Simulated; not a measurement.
Input:

Input:
```yaml
crystal:
  periodic: [false, false, false]
  atoms:
    - {symbol: C, position_ang: [-0.30533261, -1.70728978, 0.02202826]}
    - {symbol: C, position_ang: [0.49586612, -0.60667486, -0.00020802]}
    - {symbol: C, position_ang: [-0.03560035, 0.72219420, -0.00712747]}
    - {symbol: H, position_ang: [0.36628103, -2.59455723, 0.02243663]}
    - {symbol: H, position_ang: [1.59772456, -0.59297275, -0.01500254]}
    - {symbol: N, position_ang: [-0.41337207, 1.81973609, -0.01365582]}
basis:
  gaussian:
    orbitals: def2-TZVPD
hamiltonian:
  xc: {name: B2GP-PLYP}
total_charge: -1
magnetization: {spin_polarized: false}
correlation: {electrons: outside_noble_gas}
```

Which total energy does the run end on?

-170.09407 Eh (B2GP-PLYP/def2-TZVPD). The basis has 166 functions.
